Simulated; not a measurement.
Program: an electronic-structure code.

Input file:

```yaml
crystal:
  periodic: [false, false, false]
  atoms:
    - { symbol: Si, position_ang: [0.367562, 0.010961, -0.005411] }
    - { symbol: Cl, position_ang: [0.456907, -0.278338, 2.049811] }
    - { symbol: C, position_ang: [2.094531, 0.00394, -0.70848] }
    - { symbol: H, position_ang: [2.595282, -0.948359, -0.513364] }
    - { symbol: H, position_ang: [2.060878, 0.155048, -1.792893] }
    - { symbol: H, position_ang: [2.700211, 0.803237, -0.272587] }
    - { symbol: H, position_ang: [-0.309908, 1.306563, -0.23654] }
    - { symbol: H, position_ang: [-0.453016, -1.086163, -0.565701] }
    - { symbol: H, position_ang: [-3.218314, 0.069982, 1.125965] }
    - { symbol: H, position_ang: [-2.675834, -0.036871, 1.627201] }
magnetization:
  spin_polarized: true
  initial_magnetization: 1
basis:
  gaussian: { orbitals: "6-31G*" }
hamiltonian:
  xc: cam_b3lyp
  dispersion: d4
neb:
  order_check: false
  images: 1
  f_tol: 0.03
  max_iterations: 8
  climbing: true
  final_atoms:
    - { symbol: Si, position_ang: [-0.3682808, 0.17173667, -0.81292553] }
    - { symbol: Cl, position_ang: [0.21576138, -0.48474613, 3.28011751] }
    - { symbol: C, position_ang: [1.44762966, 0.00536474, -0.37533886] }
    - { symbol: H, position_ang: [1.65306899, -0.95628993, 0.10368478] }
    - { symbol: H, position_ang: [2.07064188, 0.07442544, -1.27192583] }
    - { symbol: H, position_ang: [1.76210757, 0.79438854, 0.31388152] }
    - { symbol: H, position_ang: [-0.66142935, 1.48398649, -1.44093953] }
    - { symbol: H, position_ang: [-0.81130792, -0.90917521, -1.72820388] }
    - { symbol: H, position_ang: [-1.20737147, 0.07662626, 0.41890847] }
    - { symbol: H, position_ang: [-0.48252094, -0.25631687, 2.22074234] }
  initial_path:
    images:
      - { positions_ang: [[0.367562, 0.010961, -0.005411], [0.456907, -0.278338, 2.049811], [2.094531, 0.00394, -0.70848], [2.595282, -0.948359, -0.513364], [2.060878, 0.155048, -1.792893], [2.700211, 0.803237, -0.272587], [-0.309908, 1.306563, -0.23654], [-0.453016, -1.086163, -0.565701], [-3.218314, 0.069982, 1.125965], [-2.675834, -0.036871, 1.627201]] }
      - { positions_ang: [[0.0012001, 0.0004105, -0.00587826], [-0.03916203, -0.01522185, 2.47374399], [1.77450099, 0.00450997, -0.59978231], [2.12445218, -1.04092676, -0.72889627], [1.83876296, 0.53825259, -1.57091999], [2.41437237, 0.51864062, 0.14748621], [-0.67873588, 1.19478352, -0.49569029], [-0.67825585, -1.18796913, -0.51070413], [-1.6778113, -0.00325302, 0.52185302], [-1.46102454, -0.00922644, 1.47678904]] }
      - { positions_ang: [[-0.3682808, 0.17173667, -0.81292553], [0.21576138, -0.48474613, 3.28011751], [1.44762966, 0.00536474, -0.37533886], [1.65306899, -0.95628993, 0.10368478], [2.07064188, 0.07442544, -1.27192583], [1.76210757, 0.79438854, 0.31388152], [-0.66142935, 1.48398649, -1.44093953], [-0.81130792, -0.90917521, -1.72820388], [-1.20737147, 0.07662626, 0.41890847], [-0.48252094, -0.25631687, 2.22074234]] }
```

Launched with:

```bash
$ dft run input.yaml --threads 2 --pin off --max-ram 3072MiB --backend cpu --events-out ev --progress --plain --runs-dir out
```

What happens when this is run?

The input was rejected before any iteration.

```
Error: a molecule whose nuclei and cores have a total charge of 44 cannot have a net charge of 0 together with 1 unpaired electrons
```

Timing: a run of the CAM-B3LYP-D4/6-31G* path search behind this (10 atoms in its input) lasted 0.03 s of wall time on 2 threads of Arm Neoverse V1. The host was shared, and the program was a development build.
